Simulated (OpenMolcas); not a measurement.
**triplet C3H4O2: levels of theory compared**

Wanted: a comparison of 4 runs (ROMP2/def2-SVP, ROMP2/def2-SVPD, ROMP2/def2-TZVP, ROMP2/def2-TZVPD) of triplet C3H4O2. 

The results are computed with OpenMolcas 26.06.

### 1 The molecule

The species is C3H4O2 (9 atoms), meant as a triplet with charge 0. SMILES of the parent species: `O=C1CCO1`. The shape is that of a GFN2-xTB optimisation. That shape belongs to the parent species and isn't relaxed for this state.

Bond lengths: O1–C2 1.186 Å, C2–C3 1.520 Å, C3–C4 1.533 Å, C2–O5 1.357 Å, C4–O5 1.439 Å, C3–H6 1.086 Å, C3–H7 1.087 Å, C4–H8 1.090 Å, C4–H9 1.090 Å. Some angles: O1–C2–C3 136.4°, O1–C2–O5 129.5°, C3–C2–O5 94.1°, C2–C3–C4 83.0°, C3–C4–O5 90.4°, C2–O5–C4 92.5°, C2–C3–H6 114.7°, C2–C3–H7 114.6°, C4–C3–H6 116.3°, C4–C3–H7 116.2°.

### 2 A single-point energy at ROMP2/def2-SVP (run 1)

Contents of input.xyz:

```xyz
9

O     -0.250690     0.464730    -2.285750
C     -0.263550     0.226200    -1.123820
C      0.772070     0.022330    -0.030660
C     -0.468910    -0.184100     0.845250
O     -1.320720     0.034820    -0.294330
H      1.413740    -0.843400    -0.168080
H      1.375490     0.898350     0.190640
H     -0.610780    -1.185950     1.251330
H     -0.646640     0.567020     1.615420
```

Contents of job.inp:

```
&GATEWAY
 BASLIB=$CurrDir
 COORD=input.xyz
 BASIS=def2-SVP
 GROUP=NoSym

&SEWARD

&SCF
 UHF
 SPIN=3
 PRORBITALS=0

&RASSCF
 FILEORB=$Project.UnaOrb
 SPIN=3
 NACTEL=2 0 0
 INACTIVE=18
 RAS2=2
 OUTORBITALS=Canonical
 ORBLISTING=Nothing

&CASPT2
 IPEA=0.0
 FROZEN=5
```

The basis set def2-SVP is read from a file made from the Basis Set Exchange's data (not shown).

Run with:

```bash
$ export MOLCAS_MEM=1860
$ pymolcas job.inp > job.log
```

Log:

```text
--- Start Module: gateway ---
[...]
--- Stop Module: gateway /rc=_RC_ALL_IS_WELL_ ---
[...]
      Basis functions           90
[...]
       Convergence after  21 Iterations
[...]
::    Total SCF energy                               -265.2602712128
[...]
      Total spin, S                                     1.0057864365
[...]
--- Start Module: rasscf ---
[...]
      Number of active orbitals                  2
[...]
      Spin quantum number                      1.0
[...]
      Active orbitals                            2
[...]
      Number of CSFs                             1
[...]
      Number of root(s) required                 1
[...]
      Convergence after  9 iterations
[...]
      printout of CI-coefficients larger than  0.05 for root  1
      energy=    -265.251001
      conf/sym  11     Coeff  Weight
             1  uu   1.00000 1.00000
      Natural orbitals and occupation numbers for root  1
      sym 1:   1.000000   1.000000
      ************************************************************************************************************************
      *                                                    Final results                                                     *
[...]
::    RASSCF root number  1 Total energy:   -265.25100130
[...]
      Total electronic charge=   38.000000
      Total            charge=   -0.000000
[...]
      Dipole Moment (debye):
      Origin of the operator (angstrom)=   -0.3210    0.1138   -0.5841
                   X=  1.8305E+00               Y= -3.6522E-01               Z=  1.9451E+00           Total=  2.6958E+00
      Quadrupole Moment (debye*angstrom):
[...]
--- Stop Module: rasscf /rc=_RC_ALL_IS_WELL_ ---
[...]
      E2 (Variational):          -0.7244642003
      Total energy:            -265.9754654956
[...]
      Reference weight:           0.81909
[...]
::    CASPT2 Root  1     Total energy:   -265.97546550
[...]
```

Wall time 14 s (1 thread of Arm Neoverse V2, shared host); peak memory 0.49 GiB.

### 3 A single-point energy at ROMP2/def2-SVPD (run 2)

input.xyz is that of step 2.

Contents of job.input:

```
* C3H4O2 ROMP2
&GATEWAY
BasLib=$CurrDir
Coord=input.xyz
Basis=def2-SVPD
Group=NoSym
&SEWARD
&SCF
UHF
Spin=3
PrOrbitals=0
&RASSCF
FileOrb=$Project.UnaOrb
Spin=3
Nactel=2 0 0
Inactive=18
Ras2=2
OutOrbitals=Canonical
OrbListing=Nothing
&CASPT2
IPEA=0.0
Frozen=5
```

The basis set def2-SVPD is read from a file made from the Basis Set Exchange's data (not shown).

Run with:

```bash
$ export MOLCAS_MEM=1860
$ pymolcas job.input > job.log
```

Log:

```text
--- Start Module: gateway ---
[...]
--- Stop Module: gateway /rc=_RC_ALL_IS_WELL_ ---
[...]
      Basis functions          138
[...]
       Convergence after  21 Iterations
[...]
::    Total SCF energy                               -265.2783221509
[...]
      Total spin, S                                     1.0066587696
[...]
--- Start Module: rasscf ---
[...]
      Number of active orbitals                  2
[...]
      Spin quantum number                      1.0
[...]
      Active orbitals                            2
[...]
      Number of CSFs                             1
[...]
      Number of root(s) required                 1
[...]
      Convergence after  9 iterations
[...]
      printout of CI-coefficients larger than  0.05 for root  1
      energy=    -265.268669
      conf/sym  11     Coeff  Weight
             1  uu   1.00000 1.00000
      Natural orbitals and occupation numbers for root  1
      sym 1:   1.000000   1.000000
      ************************************************************************************************************************
      *                                                    Final results                                                     *
[...]
::    RASSCF root number  1 Total energy:   -265.26866910
[...]
      Total electronic charge=   38.000000
      Total            charge=   -0.000000
[...]
      Dipole Moment (debye):
      Origin of the operator (angstrom)=   -0.3210    0.1138   -0.5841
                   X=  1.7848E+00               Y= -3.6670E-01               Z=  1.9479E+00           Total=  2.6673E+00
      Quadrupole Moment (debye*angstrom):
[...]
--- Stop Module: rasscf /rc=_RC_ALL_IS_WELL_ ---
[...]
      E2 (Variational):          -0.7568587262
      Total energy:            -266.0255278265
[...]
      Reference weight:           0.80899
[...]
::    CASPT2 Root  1     Total energy:   -266.02552783
[...]
```

Wall time 67 s (1 thread of Arm Neoverse V2, shared host); peak memory 1.1 GiB.

### 4 A single-point energy at ROMP2/def2-TZVP (RICD fitting) (run 3)

input.xyz is that of step 3.

Contents of job.inp:

```
* C3H4O2 ROMP2

&gateway
 baslib
 $CurrDir
 coord
 input.xyz
 basis
 def2-TZVP
 group
 NoSym
 ricd

&seward

&scf
 uhf
 spin
 3
 prorbitals
 0

&rasscf
 fileorb
 $Project.UnaOrb
 spin
 3
 nactel
 2 0 0
 inactive
 18
 ras2
 2
 outorbitals
 Canonical
 orblisting
 Nothing

&caspt2
 ipea
 0.0
 frozen
 5
```

The basis set def2-TZVP is read from a file made from the Basis Set Exchange's data (not shown).

Run with:

```bash
$ export MOLCAS_MEM=1860
$ pymolcas job.inp > job.log
```

Log:

```text
--- Start Module: gateway ---
[...]
--- Stop Module: gateway /rc=_RC_ALL_IS_WELL_ ---
[...]
      Basis functions          179
[...]
       Convergence after  22 Iterations
[...]
::    Total SCF energy                               -265.5748651929
[...]
      Total spin, S                                     1.0069489476
[...]
--- Start Module: rasscf ---
[...]
      Number of active orbitals                  2
[...]
      Spin quantum number                      1.0
[...]
      Active orbitals                            2
[...]
      Number of CSFs                             1
[...]
      Number of root(s) required                 1
[...]
      Convergence after  9 iterations
[...]
      printout of CI-coefficients larger than  0.05 for root  1
      energy=    -265.564384
      conf/sym  11     Coeff  Weight
             1  uu   1.00000 1.00000
      Natural orbitals and occupation numbers for root  1
      sym 1:   1.000000   1.000000
      ************************************************************************************************************************
      *                                                    Final results                                                     *
[...]
::    RASSCF root number  1 Total energy:   -265.56438447
[...]
      Total electronic charge=   38.000000
      Total            charge=   -0.000000
[...]
      Dipole Moment (debye):
      Origin of the operator (angstrom)=   -0.3210    0.1138   -0.5841
                   X=  1.6665E+00               Y= -3.5095E-01               Z=  1.8598E+00           Total=  2.5218E+00
      Quadrupole Moment (debye*angstrom):
[...]
--- Stop Module: rasscf /rc=_RC_ALL_IS_WELL_ ---
[...]
      E2 (Variational):          -0.9017252297
      Total energy:            -266.4661097015
[...]
      Reference weight:           0.79636
[...]
::    CASPT2 Root  1     Total energy:   -266.46610970
[...]
```

Wall time 63 s (1 thread of Arm Neoverse V2, shared host); peak memory 0.39 GiB.

### 5 The energy at ROMP2/def2-TZVPD (RICD fitting) (run 4)

input.xyz is that of step 4.

Contents of job.input:

```
&GATEWAY
 BasLib=$CurrDir
 Coord=input.xyz
 Basis=def2-TZVPD
 Group=NoSym
 RICD

&SEWARD

&SCF
 UHF
 Spin=3
 PrOrbitals=0

&RASSCF
 FileOrb=$Project.UnaOrb
 Spin=3
 Nactel=2 0 0
 Inactive=18
 Ras2=2
 OutOrbitals=Canonical
 OrbListing=Nothing

&CASPT2
 IPEA=0.0
 Frozen=5
```

The basis set def2-TZVPD is read from a file made from the Basis Set Exchange's data (not shown).

Run with:

```bash
$ export MOLCAS_MEM=1860
$ pymolcas job.input > job.log
```

Log:

```text
--- Start Module: gateway ---
[...]
--- Stop Module: gateway /rc=_RC_ALL_IS_WELL_ ---
[...]
      Basis functions          227
[...]
       Convergence after  22 Iterations
[...]
::    Total SCF energy                               -265.5763502536
[...]
      Total spin, S                                     1.0070074536
[...]
--- Start Module: rasscf ---
[...]
      Number of active orbitals                  2
[...]
      Spin quantum number                      1.0
[...]
      Active orbitals                            2
[...]
      Number of CSFs                             1
[...]
      Number of root(s) required                 1
[...]
      Convergence after  9 iterations
[...]
      printout of CI-coefficients larger than  0.05 for root  1
      energy=    -265.565899
      conf/sym  11     Coeff  Weight
             1  uu   1.00000 1.00000
      Natural orbitals and occupation numbers for root  1
      sym 1:   1.000000   1.000000
      ************************************************************************************************************************
      *                                                    Final results                                                     *
[...]
::    RASSCF root number  1 Total energy:   -265.56589850
[...]
      Total electronic charge=   38.000000
      Total            charge=   -0.000000
[...]
      Dipole Moment (debye):
      Origin of the operator (angstrom)=   -0.3210    0.1138   -0.5841
                   X=  1.6966E+00               Y= -3.5528E-01               Z=  1.8839E+00           Total=  2.5600E+00
      Quadrupole Moment (debye*angstrom):
[...]
--- Stop Module: rasscf /rc=_RC_ALL_IS_WELL_ ---
[...]
      E2 (Variational):          -0.9070387506
      Total energy:            -266.4729372521
[...]
      Reference weight:           0.79478
[...]
::    CASPT2 Root  1     Total energy:   -266.47293725
[...]
```

Wall time 2.2 min (1 thread of Arm Neoverse V2, shared host); peak memory 0.79 GiB.

### 6 Overview of the runs

```tsv
run	level	integral approximation	energy (Eh)	wall time
1	ROMP2/def2-SVP	none	-265.975465	14 s
2	ROMP2/def2-SVPD	none	-266.025528	67 s
3	ROMP2/def2-TZVP (RICD fitting)	RICD	-266.466110	63 s
4	ROMP2/def2-TZVPD (RICD fitting)	RICD	-266.472937	2.2 min
```

### 7 What came out

```
           quantity          value
run 4: total energy  -266.47294 Eh
```

In words: Over the runs the total energy spans 13.537 eV. All runs together took 4.6 min, the longest 2.2 min.
